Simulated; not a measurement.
Input file for C2H3NS, SMILES `CN=C=S`:

```yaml
crystal:
  periodic: [false, false, false]
  atoms:
    - {symbol: C, position_ang: [0.090523, 0.980136, -0.033645]}
    - {symbol: N, position_ang: [-0.292005, -0.372199, -0.146276]}
    - {symbol: C, position_ang: [-0.204154, -1.537017, 0.015041]}
    - {symbol: S, position_ang: [-0.162303, -3.105142, 0.185513]}
    - {symbol: H, position_ang: [0.932386, 1.087593, 0.655351]}
    - {symbol: H, position_ang: [-0.746360, 1.576391, 0.335502]}
    - {symbol: H, position_ang: [0.381923, 1.370237, -1.011495]}
basis:
  gaussian: {orbitals: cc-pV(T+d)Z}
correlation: {method: ccsd_t}
output: {orbitals: {seedname: orbitals}}
```

```sh
$ dft run in.yaml --threads 2 --pin off --events-out ev --progress --plain --max-ram 22528MiB --backend cuda --devices 0, --max-vram 18GiB
```

Output of the program, abridged:

```
Functional definition: HF
989 factors; integrals over basis functions are off by at most 1.1e-3 eV
mean field evaluation 1: about -14406.7872 eV, gradient 2.5e1 eV
mean field evaluation 2: about -14407.0436 eV, gradient 2.6e1 eV
mean field evaluation 4: about -14408.6850 eV, gradient 4.8e0 eV
mean field evaluation 8: about -14408.7465 eV, gradient 2.3e-1 eV
mean field -14408.74689979 eV, -529.5116819678 hartree, gradient 1.7e-6 eV, S^2 0.000000; 0 other end points of the search recorded, 0 dependent functions left out
8 core orbitals not correlated: weight in the atoms' cores, before any rotation towards them, 1.000 or more for the frozen orbitals, at most 0.000 for the correlated occupied ones
reference -14408.74689979 eV, -529.5116819678 hartree; 11, 11 occupied and 152, 152 virtual orbitals, 989 factors
second order -18.82001381 eV of doubles, -0.00000000 eV of singles
cycle   1  -18.65335901 eV  change    1.7e-1 eV  update   1.2e-1
cycle   2  -19.21587950 eV  change   -5.6e-1 eV  update   4.2e-2
cycle   3  -19.36582335 eV  change   -1.5e-1 eV  update   1.9e-2
cycle   4  -19.35306157 eV  change    1.3e-2 eV  update   4.9e-3
cycle   5  -19.35258399 eV  change    4.8e-4 eV  update   2.4e-3
cycle   6  -19.35311520 eV  change   -5.3e-4 eV  update   7.1e-4
cycle   7  -19.35263447 eV  change    4.8e-4 eV  update   3.0e-4
cycle   8  -19.35257868 eV  change    5.6e-5 eV  update   8.9e-5
cycle   9  -19.35258167 eV  change   -3.0e-6 eV  update   3.2e-5
cycle  10  -19.35257133 eV  change    1.0e-5 eV  update   1.2e-5
perturbative correction -1.03355782 eV, -0.0379825493 hartree
Total energy: -14429.13302894 eV, -530.2608583958 hartree
```

Hardware: 2 threads of an AMD EPYC 7R13 on a shared host and a share of an NVIDIA H100 80 GB. Wall time 2.6 s, peak host memory 0.81 GiB.

MP2 recovers 92.3 % of the CCSD(T) correlation energy and the triples give 5.1 %; T1 = 0.0158.
